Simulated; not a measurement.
Molecule: C2H4O2 (charge 0, singlet). SMILES: CC(=O)O
Structure (B3LYP-D3(BJ)/def2-TZVP minimum search):
```
C
O 1 1.2025
O 1 1.3558 2 122.39
H 3 0.9701 1 106.86 2 -0.03
C 1 1.5012 2 126.08 3 -179.94
H 5 1.0858 1 109.58 2 -0.86
H 5 1.0907 6 110.18 1 120.98
H 5 1.0909 6 110.09 7 118.23
```

CCSD(T) with the program in growing basis sets, 24 correlated electrons. Correlated levels leave the core frozen unless marked. Open shells are spin-unrestricted. Spin-orbit coupling is left out. Non-relativistic. Costs are ratios of core time to the smallest set, on shared machines of one kind, and rough; they hold the program's checks for lower states.

```
basis    functions  cost over smallest  E(corr) (Eh)  electronic atomisation energy (kcal/mol)
-------  ---------  ------------------  ------------  ----------------------------------------
cc-pVDZ         76                  1×       -0.6840                                     739.8
cc-pVTZ        176                 10×             ?                                         ?
```

Problem. What does the step to cc-pVTZ buy, and how does its cost grow by formal scaling?

Solution. Formally CCSD grows as o²v⁴ and (T) as o³v⁴; with o = 12 and v going from 60 to 160 both grow 51-fold in the last step, while integrals and the mean field grow more slowly. That step adds 165.9 mEh of correlation energy and 40.7 kcal/mol to the atomisation energy. Row: E(corr) (Eh) -0.8499, electronic atomisation energy (kcal/mol) 780.4.
